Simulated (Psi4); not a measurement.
# r2SCAN/cc-pVTZ run of COP− (SMILES [O-]C#P)

What is the vertical singlet–triplet gap of COP− at r2SCAN/cc-pVTZ? 

Program for the calculation: Psi4 1.11.

## 1. Starting point

COP−: 3 atoms, total charge -1, spin state singlet. SMILES: `[O-]C#P`. Geometry: a GFN2-xTB relaxation, a rough one for these elements and not checked as a minimum.

Bond lengths: O1–C2 1.191 Å, C2–P3 1.580 Å. Angles: O1–C2–P3 179.9°.

## 2. Energy and forces at r2SCAN/cc-pVTZ

File job.inp:

```
memory 1.6 GB

molecule {
  -1 1
  O      0.777240     0.927660     0.529290
  C      0.076510     0.090600     0.052160
  P     -0.853750    -1.018250    -0.581450
  symmetry c1
  no_reorient
  no_com
}

set globals {
  basis                cc-pVTZ
  puream               true
  e_convergence        1e-09
  d_convergence        1e-08
  scf_type             pk
  dft_radial_points    99
  dft_spherical_points 590
}

gradient("r2scan")
print_variables()
```

Started as:

```sh
$ psi4 -n 1 job.inp job.out
```

job.out:

```text
Psi4 1.11 release

gradient() will perform analytic gradient computation.

   => Loading Basis Set <=

    Name: CC-PVTZ
    Role: ORBITAL
    Keyword: BASIS

         ---------------------------------------------------------
                                   SCF
                              RKS Reference
                        1 Threads,   1525 MiB Core
         ---------------------------------------------------------

  ==> Geometry <==

    Molecular point group: c1
    Full point group: C1

    Geometry (in Angstrom), charge = -1, multiplicity = 1:

       Center              X                  Y                   Z               Mass
    ------------   -----------------  -----------------  -----------------  -----------------
         O            0.777240000000     0.927660000000     0.529290000000    15.994914619570
         C            0.076510000000     0.090600000000     0.052160000000    12.000000000000
         P           -0.853750000000    -1.018250000000    -0.581450000000    30.973761998420

  Running in c1 symmetry.

  Rotational constants: A = 2934425.44487  B =      0.18074  C =      0.18074 [cm^-1]
  Rotational constants: A = 87971861693.60780  B =   5418.32664  C =   5418.32630 [MHz]
  Nuclear repulsion =   74.376985910853563

  Charge       = -1
  Multiplicity = 1
  Electrons    = 30
  Nalpha       = 15
  Nbeta        = 15

  ==> Algorithm <==

  SCF Algorithm Type is PK.
  DIIS enabled.
  MOM disabled.
  Fractional occupation disabled.
  Guess Type is SAD.
  Energy threshold   = 1.00e-09
  Density threshold  = 1.00e-08
  Integral threshold = 1.00e-12

  ==> Primary Basis <==

  Basis Set: CC-PVTZ
    Blend: CC-PVTZ
    Number of shells: 32
    Number of basis functions: 94
    Number of Cartesian functions: 109
    Spherical Harmonics?: true
    Max angular momentum: 3

  ==> DFT Potential <==

   => LibXC <=

    Version 7.1.2

   => Composite Functional: R2SCAN <=

[... 37 lines left out ...]
    Weights Tolerance      =       1.00E-15
[... 49 lines left out ...]
   @RKS iter SAD:  -454.22445446162533   -4.54224e+02   0.00000e+00
[... 1 line left out ...]
   @RKS iter   2:  -452.79423841877542    1.48660e+00   1.91327e-02 DIIS/ADIIS
[... 1 line left out ...]
   @RKS iter   4:  -454.64868636800031   -2.44899e-02   3.49118e-03 DIIS/ADIIS
[... 1 line left out ...]
   @RKS iter   6:  -454.69066741606957   -1.04526e-02   1.13144e-04 DIIS/ADIIS
[... 1 line left out ...]
   @RKS iter   8:  -454.69071673866745   -6.77449e-06   1.00871e-05 DIIS
[... 1 line left out ...]
   @RKS iter  10:  -454.69071733150895   -2.04631e-09   1.20358e-07 DIIS
[... 1 line left out ...]
   @RKS iter  12:  -454.69071733159115   -2.10321e-12   7.47556e-09 DIIS
[... 27 lines left out ...]
    Final Occupation by Irrep:
[... 9 lines left out ...]
    Nuclear Repulsion Energy =             74.3769859108535627
[... 1 line left out ...]
    Two-Electron Energy =                 289.9942061271446505
[... 1 line left out ...]
    Empirical Dispersion Energy =           0.0000000000000000
[... 1 line left out ...]
    Total Energy =                       -454.6907173315911450
[... 15 lines left out ...]
 Dipole Y            :         14.5440751          -13.8117626            0.7323125
[... 90 lines left out ...]
    Weights Tolerance      =       1.00E-15
[... 1 line left out ...]
  -Total Gradient:
     Atom            X                  Y                   Z
    ------   -----------------  -----------------  -----------------
       1       -0.011558981312    -0.013696075151    -0.007879516869
       2       -0.011510576525    -0.013886311296    -0.007826674253
       3        0.022880505222     0.027356621932     0.015577458871

	total time  =          8 seconds =       0.13 minutes

  Variable Map:
  ----------------------------------------------------------------------------
  "CURRENT ENERGY"              =>    -454.690717331591
  "CURRENT REFERENCE ENERGY"    =>    -454.690717331591
  "DD SOLVATION ENERGY"         =>       0.000000000000
  "DFT FUNCTIONAL TOTAL ENERGY" =>    -454.690717331591
  "DFT TOTAL ENERGY"            =>    -454.690717331591
  "DFT VV10 ENERGY"             =>       0.000000000000
  "DFT XC ENERGY"               =>     -37.376883548125
  "GRID ELECTRONS ALPHA"        =>      14.999999960225
  "GRID ELECTRONS BETA"         =>      14.999999960225
  "GRID ELECTRONS TOTAL"        =>      29.999999920451
  "NUCLEAR REPULSION ENERGY"    =>      74.376985910854
  "ONE-ELECTRON ENERGY"         =>    -781.685025821464
  "PCM POLARIZATION ENERGY"     =>       0.000000000000
  "PE ENERGY"                   =>       0.000000000000
  "SCF ITERATION ENERGY"        =>    -454.690717331591
  "SCF ITERATIONS"              =>      12.000000000000
  "SCF TOTAL ENERGY"            =>    -454.690717331591
  "TWO-ELECTRON ENERGY"         =>     289.994206127145
  "XC GRID RADIAL POINTS"       =>      99.000000000000
  "XC GRID SPHERICAL POINTS"    =>     590.000000000000
  "XC GRID TOTAL POINTS"        =>  165684.000000000000

  Array Variable Map:
  ----------------------------------------------------------------------------
  "CURRENT DIPOLE"              =>       0.614016106738 ... 0.418178864546 1 by 3
  "CURRENT GRADIENT"            =>      -0.011558981312 ... 0.015577458871 3 by 3
  "DFT TOTAL GRADIENT"          =>      -0.011558981312 ... 0.015577458871 3 by 3
  "SCF DIPOLE"                  =>       0.614016106738 ... 0.418178864546 1 by 3
  "SCF TOTAL ENERGIES"          =>    -454.224454461625 ... -454.690717331591 1 by 13
  "SCF TOTAL GRADIENT"          =>      -0.011558981312 ... 0.015577458871 3 by 3

    Psi4 run time: 0:00:20.47
```

It took 21 s on 1 thread of Intel Xeon 6975P-C (Granite Rapids), shared host; peak memory 1.1 GiB.

## 3. The triplet

File job.json:

```json
{
  "schema_name": "qcschema_input",
  "schema_version": 1,
  "molecule": {
    "schema_name": "qcschema_molecule",
    "schema_version": 2,
    "symbols": ["O", "C", "P"],
    "geometry": [1.46877073, 1.75302334, 1.00021314, 0.14458295, 0.17120919, 0.09856811, -1.61335368, -1.92421363, -1.09878126],
    "molecular_charge": -1,
    "molecular_multiplicity": 3,
    "fix_symmetry": "c1"
  },
  "driver": "gradient",
  "model": {
    "method": "r2scan",
    "basis": "cc-pVTZ"
  },
  "keywords": {
    "reference": "uks",
    "puream": true,
    "e_convergence": 1e-09,
    "d_convergence": 1e-08,
    "scf_type": "pk",
    "dft_radial_points": 99,
    "dft_spherical_points": 590,
    "maxiter": 200
  }
}
```

Started as:

```sh
$ psi4 --qcschema job.json -n 1 --memory 1600MB
```

stdout:

```text
Psi4 1.11 release

gradient() will perform analytic gradient computation.

   => Loading Basis Set <=

    Name: CC-PVTZ
    Role: ORBITAL
    Keyword: BASIS

         ---------------------------------------------------------
                                   SCF
                              UKS Reference
                        1 Threads,   1525 MiB Core
         ---------------------------------------------------------

  ==> Geometry <==

    Molecular point group: c1
    Full point group: Cs

    Geometry (in Bohr), charge = -1, multiplicity = 3:

       Center              X                  Y                   Z               Mass
    ------------   -----------------  -----------------  -----------------  -----------------
         O            2.280222556405     2.257904064162    -0.000000000000    15.994914619570
         C            0.681344801083     0.672923633526    -0.000000000000    12.000000000000
         P           -1.441481429301    -1.426693545654     0.000000000000    30.973761998420

  Running in c1 symmetry.

  Rotational constants: A = 3127972.50034  B =      0.19860  C =      0.19860 [cm^-1]
  Rotational constants: A = 93774256443.25201  B =   5953.92052  C =   5953.92015 [MHz]
  Nuclear repulsion =   74.376985864542007

  Charge       = -1
  Multiplicity = 3
  Electrons    = 30
  Nalpha       = 16
  Nbeta        = 14

  ==> Algorithm <==

  SCF Algorithm Type is PK.
  DIIS enabled.
  MOM disabled.
  Fractional occupation disabled.
  Guess Type is SAD.
  Energy threshold   = 1.00e-09
  Density threshold  = 1.00e-08
  Integral threshold = 1.00e-12

  ==> Primary Basis <==

  Basis Set: CC-PVTZ
    Blend: CC-PVTZ
    Number of shells: 32
    Number of basis functions: 94
    Number of Cartesian functions: 109
    Spherical Harmonics?: true
    Max angular momentum: 3

  ==> DFT Potential <==

   => LibXC <=

    Version 7.1.2

   => Composite Functional: R2SCAN <=

[... 85 lines left out ...]
                        Total Energy        Delta E     RMS |[F,P]|
[... 3 lines left out ...]
   @UKS iter   2:  -452.37697522874925    1.82079e+00   1.87508e-02 DIIS/ADIIS
[... 2 lines left out ...]
   @UKS iter   5:  -454.54016709993527   -3.14760e-02   1.25982e-03 DIIS/ADIIS
[... 2 lines left out ...]
   @UKS iter   8:  -454.54971537916191   -1.30582e-05   1.25182e-05 DIIS
[... 2 lines left out ...]
   @UKS iter  11:  -454.54971631169315   -6.07679e-09   1.95031e-07 DIIS
[... 2 lines left out ...]
   @UKS iter  14:  -454.54971631235230   -3.69482e-12   6.62456e-09 DIIS
[... 10 lines left out ...]
   @S^2 Expected:                2.000000000E+00
[... 2 lines left out ...]
   @S   Observed:                1.000000000E+00
[... 48 lines left out ...]
    Nuclear Repulsion Energy =             74.3769858645420072
[... 2 lines left out ...]
    DFT Exchange-Correlation Energy =     -37.4269217480468228
[... 2 lines left out ...]
    Total Energy =                       -454.5497163123523023
[... 25 lines left out ...]
 Dipole Z            :         -0.0000000           -0.0000000           -0.0000000
[... 17 lines left out ...]
       Center              X                  Y                   Z               Mass
    ------------   -----------------  -----------------  -----------------  -----------------
         O            2.280222556405     2.257904064162    -0.000000000000    15.994914619570
         C            0.681344801083     0.672923633526    -0.000000000000    12.000000000000
         P           -1.441481429301    -1.426693545654     0.000000000000    30.973761998420

  Nuclear repulsion =   74.376985864542007

  ==> Basis Set <==

  Basis Set: CC-PVTZ
    Blend: CC-PVTZ
    Number of shells: 32
    Number of basis functions: 94
    Number of Cartesian functions: 109
    Spherical Harmonics?: true
    Max angular momentum: 3

  ==> DirectJKGrad: Integral-Direct SCF Gradients <==

    Gradient:                    1
    J tasked:                  Yes
    K tasked:                   No
    wK tasked:                  No
    Integrals threads:           1
    Schwarz Cutoff:          1E-12

  ==> DFT Potential <==

   => LibXC <=

    Version 7.1.2

   => Composite Functional: R2SCAN <=

    r2SCAN Meta-GGA XC Functional  (0.1021/acs.jpclett.0c02405)

    Deriv               =              1
    GGA                 =           TRUE
    Meta                =           TRUE

    Exchange Hybrid     =          FALSE
    MP2 Hybrid          =          FALSE

   => Exchange Functionals <=

    1.0000   XC_MGGA_X_R2SCAN

   => Correlation Functionals <=

    1.0000   XC_MGGA_C_R2SCAN

   => LibXC Density Thresholds  <==

    XC_MGGA_C_R2SCAN:  1.00E-15
    XC_MGGA_X_R2SCAN:  1.00E-11

   => Molecular Quadrature <=

    Radial Scheme          =       TREUTLER
    Pruning Scheme         =           NONE
    Nuclear Scheme         =       TREUTLER

    Blocking Scheme        =         OCTREE
    BS radius alpha        =              1
    Pruning alpha          =              1
    Radial Points          =             99
    Spherical Points       =            590
    Total Points           =         165684
    Total Blocks           =           1287
    Max Points             =            256
    Max Functions          =             94
    Weights Tolerance      =       1.00E-15

  -Total Gradient:
     Atom            X                  Y                   Z
    ------   -----------------  -----------------  -----------------
       1       -0.053614075576    -0.053316584317    -0.000000000000
       2       -0.022778468661    -0.022115512367     0.000000000000
       3        0.075960416498     0.075002896274    -0.000000000000

	total time  =          9 seconds =       0.15 minutes

    Psi4 run time: 0:00:28.68
```

The result, in JSON:

```text
{
 "driver": "gradient",
 "model": {
  "method": "r2scan",
  "basis": "cc-pVTZ"
 },
 "success": true,
 "return_result": [-0.053614075575870335, -0.05331658431652092, -2.2130876547433599e-13, -0.022778468660711065, -0.022115512367436252, 4.860898025473531e-13, 0.07596041649800064, 0.07500289627375933, -1.2180631624886064e-13],
 "properties": {
  "calcinfo_nbasis": 94,
  "calcinfo_nmo": 94,
  "calcinfo_nalpha": 16,
  "calcinfo_nbeta": 14,
  "calcinfo_natom": 3,
  "nuclear_repulsion_energy": 74.37698586454201,
  "return_energy": -454.5497163123523,
  "return_gradient": [-0.053614075575870335, -0.05331658431652092, -2.2130876547433599e-13, -0.022778468660711065, -0.022115512367436252, 4.860898025473531e-13, 0.07596041649800064, 0.07500289627375933, -1.2180631624886064e-13],
  "scf_one_electron_energy": -781.4169309232145,
  "scf_two_electron_energy": 289.91715049436704,
  "scf_xc_energy": -37.42692174804682,
  "scf_dipole_moment": [0.20936724320922906, 0.20718349764307753, -6.082267208983085e-13],
  "scf_total_energy": -454.5497163123523,
  "scf_total_gradient": [-0.053614075575870335, -0.05331658431652092, -2.2130876547433599e-13, -0.022778468660711065, -0.022115512367436252, 4.860898025473531e-13, 0.07596041649800064, 0.07500289627375933, -1.2180631624886064e-13],
  "scf_iterations": 14
 }
}
```

Wall time 30 s (1 thread of Intel Xeon 6975P-C (Granite Rapids), shared host); peak memory 1.1 GiB.

## 4. Outcome

At r2SCAN/cc-pVTZ:

| quantity | value |
| --- | --- |
| singlet: total energy | -454.69072 Eh |
| singlet: HOMO energy | 0.60 eV |
| singlet: LUMO energy | 5.60 eV |
| singlet: HOMO–LUMO gap | 5.00 eV |
| singlet: largest force on an atom | 2.001 eV/Å |
| triplet: total energy | -454.54972 Eh |
| triplet: HOMO energy (highest over α and β) | 4.51 eV |
| triplet: ⟨S²⟩ | 2.013 |
| triplet: largest force on an atom | 5.489 eV/Å |
| vertical energy of the triplet above the singlet | 3.837 eV |

What this shows: The triplet holds its last electron at positive energy: it is probably unbound, and the gap below is then set by the finite basis. The largest force (singlet) is 2.00 eV/Å: the shape isn't a stationary point for this species at this level. At this shape the triplet lies 3.84 eV (88 kcal/mol) above the singlet. For an anion a state so high probably lies above electron detachment. The HOMO of this anion lies above zero, so its frontier levels hang on the basis. The HOMO (singlet) lies at positive energy, 0.60 eV, as semi-local functionals often give for anions: either the electron is unbound or self-interaction and a compact basis push the level up; values depend on the basis. The HOMO (triplet) lies at positive energy, 4.51 eV, as semi-local functionals often give for anions: either the electron is unbound or self-interaction and a compact basis push the level up; values depend on the basis.
